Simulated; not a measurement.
Reaction (substitution at a C–C bond): `CCOCF` + NH₃ → `NCOCF` + CH₄

Gas-phase electronic energies from the program, PBE0-D4/def2-TZVP geometries. CCSD(T)/CBS adds triple-zeta CCSD(T) − MP2 to the extrapolated MP2 energy (def2 sets, frozen cores). This one scheme is used for every species. DFT in def2-TZVPP. Each species was taken in one conformer, which may not be the lowest.

`CCOCF`:

Z-matrix (Å, degrees):
```
C
C 1 1.505
H 1 1.092 2 110.1
H 1 1.091 2 110.6 3 -119.7
H 1 1.092 2 110.8 3 120.1
O 2 1.422 1 108.4 3 180.0
H 2 1.095 1 111.0 3 59.6
H 2 1.099 1 111.0 3 -60.3
C 6 1.361 2 114.3 1 174.8
F 9 1.385 6 111.4 2 71.0
H 9 1.091 6 107.7 2 -171.2
H 9 1.099 6 112.1 2 -47.8
```

NH₃:

Cartesian coordinates in Å:
```
N 0.278 0.013 -0.043
H -0.234 0.554 -0.729
H -0.066 -0.938 -0.097
H 0.022 0.371 0.869
```

`NCOCF`:

Z-matrix (Å, degrees):
```
C
O 1 1.440
N 1 1.411 2 111.7
H 1 1.093 2 108.8 3 -121.1
H 1 1.098 2 107.9 3 121.0
C 2 1.361 1 114.2 3 -172.0
H 3 1.011 1 111.8 2 58.2
H 3 1.011 1 111.7 2 -63.9
F 6 1.386 2 111.4 1 -72.1
H 6 1.091 2 108.0 1 170.0
H 6 1.099 2 112.3 1 46.6
```

CH₄:

Z-matrix (Å, degrees):
```
C
H 1 1.090
H 1 1.090 2 109.5
H 1 1.090 2 109.5 3 -120.0
H 1 1.090 2 109.5 3 120.0
```

```tsv
level	ΔE (kJ/mol)
r2SCAN-D4	2.5
ωB97M-V	5.1
HF/def2-TZVPP	4.1
MP2/CBS(def2)	10.6
```

**Question.** What does CCSD(T)/CBS give? (Best estimate.)

**Answer.** The calculation gave: +9.7 kJ/mol. The listed levels differ from it by -7.2, -4.6, -5.6, 0.9 kJ/mol.

Largest T1 diagnostic among the species: 0.011.

In def2-TZVPP, CCSD(T) changes the Hartree–Fock value by +3.0 kJ/mol (the triples alone add −0.6 kJ/mol) and MP2 changes it by +4.0 kJ/mol.

CCSD(T)/CBS has its own doubt, a few kJ/mol and more with outer-core shells, so smaller differences from it don't rank the levels.

Wall times of runs on species here (4 to 12 atoms): PBE0-D4/def2-TZVPP single point (4 runs), 0.25 to 1.9 s each; r2SCAN-D4/def2-TZVPP single point (4 runs), 0.6 to 3.3 s each; PBE0-D4/def2-TZVP vibrational analysis (3 runs), 1.7 s to 1.7 min each; CCSD(T)/def2-TZVPP single point (4 runs), 0.55 s to 2.2 min each. They ran on 2 to 4 threads of various AMD EPYC, Arm Neoverse and Intel Xeon processors (where recorded). Some hosts were shared with other jobs. The program was a development build.
